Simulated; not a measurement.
Rock-salt HfN, treated with PBE (plane waves, PAW).

A relaxed, unreconstructed slab of the (110) face has 16 atoms, two equal faces of 14.623 Å² each and an energy of -128864.7430 eV. A bulk cell of 4 atoms with the same orientation and in-plane k mesh has -32217.3841 eV. Energies are extrapolated to zero smearing.

Numerical settings: plane-wave cutoff 500 eV, 10×14×1 k mesh (along the axes of the cell as run), Fermi–Dirac smearing 0.05 eV, scalar-relativistic PAW data made under PBE.

Worked out: γ = (E_slab − N E_bulk per atom)/2A = [-128864.7430 − 16 × (-32217.3841/4)]/(2 × 14.623) = 0.1639 eV/Å². With 16.022 J/m² per eV/Å² this is 2.63 J/m², or 2.40 eV per surface cell and face.
